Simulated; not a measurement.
# CH5Al: a reaction over two bond lengths, part 2 of 2

How does the energy of CH5Al change over two coordinates at once? A grid of runs gives the map.

RKS r2SCAN-D4/def2-TZVP. The steps go on from the part before.

**5. Point (0.666 Å, 1.052 Å)**

Contents of input.yaml:

```yaml
crystal:
  periodic: [false, false, false]
  atoms:
    - { symbol: Al, position_ang: [-1.085265, 0.302429, -0.427777] }
    - { symbol: H, position_ang: [-0.544184, -0.481194, 0.976102] }
    - { symbol: C, position_ang: [0.762303, -0.171219, -0.002467] }
    - { symbol: H, position_ang: [0.076129, -0.344506, 0.775891] }
    - { symbol: H, position_ang: [-1.865515, 1.548022, -1.060667] }
    - { symbol: H, position_ang: [0.941582, -1.220945, -0.271934] }
    - { symbol: H, position_ang: [1.71505, 0.367509, 0.010853] }
basis:
  gaussian: { orbitals: def2-TZVP }
hamiltonian:
  xc: r2scan
  dispersion: d4
output:
  forces: true
relax:
  f_tol: 0.02
  max_steps: 50
  escape_saddle: false
  constraints: [{ distance: [1, 3] }, { distance: [2, 3] }]
scf:
  lower_state_search: "off"
```

Started as:

```bash
> dft run input.yaml --threads 1 --pin off --max-ram 2560MiB --backend cpu --events-out ev --progress --plain --runs-dir out
```

Output:

```text
Warning: RAYON_NUM_THREADS=1 ignored (pool sized by the plan → 1); use --threads N
The last accepted step is kept in <dir> (removed where the run ends without a failure and the disk answers)
Engine: dft, x86_64-unknown-linux-gnu
Functional definition: r2SCAN
  parameter k0 = 0.174
  parameter k1 = 0.065
  parameter a1 = 4.9479
  exchange = r2scan_x(k0 = k0, k1 = k1, a1 = a1)
  correlation = r2scan_c
these checks for a lower state are left out or cut short: stability, starts, cluster_reference, orbital_swaps, neighbouring_geometries, increment
659 factors; their error is unknown
mean field evaluation 1: about -7693.2538 eV, gradient 7.4e1 eV
mean field evaluation 2: about -7633.4696 eV, gradient 1.3e2 eV
mean field evaluation 4: about -7706.6898 eV, gradient 1.8e1 eV
mean field evaluation 8: about -7708.2102 eV, gradient 1.4e-1 eV
mean field evaluation 16: about -7708.1963 eV, gradient 8.9e-4 eV
mean field -7708.19633102 eV, -283.2709903619 hartree, gradient 4.4e-6 eV, S^2 0.000000; 0 other end points of the search recorded, 0 dependent functions left out
the calculation of the forces begins
reference -7708.19634278 eV, -283.2709907941 hartree; 12, 12 occupied and 86, 86 virtual orbitals, 659 factors
relax step   1: F+E_penalty+E_count = -7708.21461112 eV  Δ(F+E_penalty+E_count) = +0.000e0 eV  max|allowed force component| = 2.728e-1 eV/Å  Δτ_max = 0.0000 Å  (18 SCF iters, accepted)
  distance H 1 - H 3 held at 0.666000 Å   reaction = -1.3360e1 eV/Å
  distance C 2 - H 3 held at 1.052000 Å   reaction = -7.2412e0 eV/Å
these checks for a lower state are left out or cut short: stability, starts, cluster_reference, orbital_swaps, neighbouring_geometries, increment
659 factors; their error is unknown
mean field -7708.21064435 eV, -283.2715163672 hartree, gradient 4.1e-6 eV, S^2 0.000000; 0 other end points of the search recorded, 0 dependent functions left out
the calculation of the forces begins
reference -7708.21065610 eV, -283.2715167989 hartree; 12, 12 occupied and 86, 86 virtual orbitals, 659 factors
relax step   2: F+E_penalty+E_count = -7708.22893999 eV  Δ(F+E_penalty+E_count) = -1.433e-2 eV  max|allowed force component| = 1.847e-1 eV/Å  Δτ_max = 0.0246 Å  (21 SCF iters, accepted)
  distance H 1 - H 3 held at 0.666000 Å   reaction = -1.3158e1 eV/Å
  distance C 2 - H 3 held at 1.052000 Å   reaction = -7.1378e0 eV/Å
these checks for a lower state are left out or cut short: stability, starts, cluster_reference, orbital_swaps, neighbouring_geometries, increment
659 factors; their error is unknown
mean field evaluation 32: about -7708.2194 eV, gradient 2.7e-1 eV
mean field -7708.21953665 eV, -283.2718431529 hartree, gradient 4.0e-6 eV, S^2 0.000000; 0 other end points of the search recorded, 0 dependent functions left out
the calculation of the forces begins
reference -7708.21954836 eV, -283.2718435835 hartree; 12, 12 occupied and 86, 86 virtual orbitals, 659 factors
relax step   3: F+E_penalty+E_count = -7708.23786862 eV  Δ(F+E_penalty+E_count) = -8.929e-3 eV  max|allowed force component| = 5.423e-2 eV/Å  Δτ_max = 0.0567 Å  (21 SCF iters, accepted)
  distance H 1 - H 3 held at 0.666000 Å   reaction = -1.2763e1 eV/Å
  distance C 2 - H 3 held at 1.052000 Å   reaction = -6.9546e0 eV/Å
these checks for a lower state are left out or cut short: stability, starts, cluster_reference, orbital_swaps, neighbouring_geometries, increment
659 factors; their error is unknown
mean field -7708.22011225 eV, -283.2718643061 hartree, gradient 4.1e-6 eV, S^2 0.000000; 0 other end points of the search recorded, 0 dependent functions left out
the calculation of the forces begins
reference -7708.22012397 eV, -283.2718647366 hartree; 12, 12 occupied and 86, 86 virtual orbitals, 659 factors
relax step   4: F+E_penalty+E_count = -7708.23844262 eV  Δ(F+E_penalty+E_count) = -5.740e-4 eV  max|allowed force component| = 5.134e-2 eV/Å  Δτ_max = 0.0155 Å  (21 SCF iters, accepted)
  distance H 1 - H 3 held at 0.666000 Å   reaction = -1.2757e1 eV/Å
  distance C 2 - H 3 held at 1.052000 Å   reaction = -6.9309e0 eV/Å
these checks for a lower state are left out or cut short: stability, starts, cluster_reference, orbital_swaps, neighbouring_geometries, increment
659 factors; their error is unknown
mean field -7708.22029525 eV, -283.2718710312 hartree, gradient 4.1e-6 eV, S^2 0.000000; 0 other end points of the search recorded, 0 dependent functions left out
the calculation of the forces begins
reference -7708.22030697 eV, -283.2718714617 hartree; 12, 12 occupied and 86, 86 virtual orbitals, 659 factors
relax step   5: F+E_penalty+E_count = -7708.23862671 eV  Δ(F+E_penalty+E_count) = -1.841e-4 eV  max|allowed force component| = 2.868e-2 eV/Å  Δτ_max = 0.0031 Å  (22 SCF iters, accepted)
  distance H 1 - H 3 held at 0.666000 Å   reaction = -1.2766e1 eV/Å
  distance C 2 - H 3 held at 1.052000 Å   reaction = -6.9331e0 eV/Å
these checks for a lower state are left out or cut short: stability, starts, cluster_reference, orbital_swaps, neighbouring_geometries, increment
659 factors; their error is unknown
mean field -7708.22036595 eV, -283.2718736292 hartree, gradient 4.1e-6 eV, S^2 0.000000; 0 other end points of the search recorded, 0 dependent functions left out
the calculation of the forces begins
reference -7708.22037766 eV, -283.2718740596 hartree; 12, 12 occupied and 86, 86 virtual orbitals, 659 factors
relax step   6: F+E_penalty+E_count = -7708.23869827 eV  Δ(F+E_penalty+E_count) = -7.156e-5 eV  max|allowed force component| = 6.545e-3 eV/Å  Δτ_max = 0.0042 Å  (22 SCF iters, accepted)
  distance H 1 - H 3 held at 0.666000 Å   reaction = -1.2762e1 eV/Å
  distance C 2 - H 3 held at 1.052000 Å   reaction = -6.9295e0 eV/Å
Total energy: -7708.23870999 eV, -283.2725477601 hartree
Atom 0 at    -1.138612     0.246323    -0.454139 Å, force    -0.002861     0.000601     0.003822 eV/Å
Atom 1 at    -0.515667    -0.501392     0.994807 Å, force   -11.509976    -3.256243     4.451015 eV/Å
Atom 2 at     0.745138    -0.165966    -0.039443 Å, force     4.347737     1.088495    -5.288259 eV/Å
Atom 3 at     0.085015    -0.331372     0.762793 Å, force     7.159196     2.162803     0.832058 eV/Å
Atom 4 at    -1.803058     1.583604    -1.041957 Å, force     0.002298    -0.000040    -0.001789 eV/Å
Atom 5 at     0.941745    -1.227190    -0.235143 Å, force     0.000395     0.000087     0.001413 eV/Å
Atom 6 at     1.685539     0.396090     0.013083 Å, force     0.003212     0.004297     0.001740 eV/Å
Dipole moment:     0.140678    -0.022483    -0.096689 e Å
Checks for a lower state left out: stability, starts, cluster_reference, orbital_swaps, neighbouring_geometries, increment
```

It took 12 s on 1 thread of Intel Xeon Platinum 8259CL at 2.50GHz (Skylake/Cascade Lake), shared host; peak memory 0.13 GiB.

Relaxation path:

| step | energy from step 1 (eV) | largest force component (eV/Å) |
| --- | --- | --- |
| 1 | 0.0000 | 0.2728 |
| 2 | -0.0143 | 0.1847 |
| 3 | -0.0233 | 0.0542 |
| 4 | -0.0238 | 0.0513 |
| 5 | -0.0240 | 0.0287 |
| 6 | -0.0241 | 0.0065 |

Distances of close pairs at the start and the end, largest changes first:

| bond | before (Å) | after (Å) | change (Å) |
| --- | --- | --- | --- |
| Al1–H2 | 1.696 | 1.745 | +0.049 |
| Al1–H4 | 1.793 | 1.820 | +0.026 |
| Al1–C3 | 1.954 | 1.972 | +0.018 |
| Al1–H5 | 1.600 | 1.605 | +0.005 |
| C3–H7 | 1.095 | 1.097 | +0.002 |
| C3–H6 | 1.098 | 1.097 | -0.002 |
| H2–H4 | 0.666 | 0.666 | +0.000 |
| C3–H4 | 1.052 | 1.052 | +0.000 |

On the map this point reads 267 kJ/mol.

**6. The map**

81 points were computed. Energies in kJ/mol, from a guessed transition structure relaxed with its forming and breaking bonds held:

| distance C3–H4 (bond that breaks) (Å) ↓, distance H2–H4 (bond that forms) (Å) → | 0.666 | 0.755 | 0.878 | 1.018 | 1.171 | 1.333 | 1.504 | 1.682 | 1.866 |
| --- | --- | --- | --- | --- | --- | --- | --- | --- | --- |
| 2.163 | −1 | −25 | −23 | −4 | 15 | 26 | 28 | 24 | 15 |
| 1.979 | 11 | −16 | −20 | −9 | 3 | 8 | 5 | −3 | −14 |
| 1.801 | 31 | −2 | −16 | −15 | −13 | −16 | −25 | −37 | −51 |
| 1.630 | 60 | 16 | −10 | −23 | −33 | −45 | −61 | −78 | −95 |
| 1.468 | 97 | 41 | −2 | −31 | −55 | −79 | −101 | −123 | −142 |
| 1.315 | 143 | 72 | 10 | −37 | −76 | −110 | −141 | −167 | −190 |
| 1.175 | 199 | 114 | 34 | −31 | −84 | −130 | −168 | −199 | −224 |
| 1.052 | 267 | 173 | 79 | 0 | −66 | −120 | −163 | −198 | −225 |
| 0.963 | 338 | 242 | 141 | 55 | −18 | −77 | −124 | −161 | −190 |

On the same grid, dipole moment (D):

```csv
"distance C3–H4 (bond that breaks) (Å) ↓, distance H2–H4 (bond that forms) (Å) →",0.666,0.755,0.878,1.018,1.171,1.333,1.504,1.682,1.866
2.163,1.83,1.72,1.44,0.99,0.50,0.42,0.85,1.33,1.75
1.979,1.64,1.51,1.21,0.82,0.42,0.42,0.78,1.18,1.51
1.801,1.43,1.26,0.98,0.67,0.41,0.45,0.73,1.01,1.26
1.630,1.19,1.02,0.80,0.59,0.46,0.50,0.66,0.85,1.02
1.468,0.92,0.81,0.69,0.60,0.55,0.56,0.63,0.72,0.81
1.315,0.64,0.66,0.69,0.68,0.66,0.63,0.63,0.65,0.67
1.175,0.57,0.63,0.72,0.77,0.76,0.71,0.67,0.65,0.64
1.052,0.83,0.68,0.77,0.84,0.86,0.82,0.76,0.71,0.66
0.963,1.21,0.78,0.81,0.92,0.94,0.91,0.84,0.77,0.70
```


**7. Summary of results**

What follows sums up all 2 parts.

| quantity | value |
| --- | --- |
| lowest point | (1.866 Å, 1.052 Å), −225 kJ/mol |
| highest computed point | (0.666 Å, 0.963 Å), 563 kJ/mol above the lowest |
| dipole moment (D) | 0.41 at (1.171 Å, 1.801 Å) to 1.83 at (0.666 Å, 2.163 Å); 0.66 at the lowest point |
| time for the whole task | 19 min on 1 thread, shared host |

**Reading.** The lowest computed point is at (1.866 Å, 1.052 Å), −225 kJ/mol from a guessed transition structure relaxed with its forming and breaking bonds held. It lies at the edge of the scanned range, so the true minimum may lie outside. The highest computed point, (0.666 Å, 0.963 Å), lies 563 kJ/mol above the lowest. Two valleys reach the map's edge, at (0.755 Å, 2.163 Å) and at (1.866 Å, 1.052 Å). The reference is spin-restricted, so regions with a bond pulled apart lie too high.
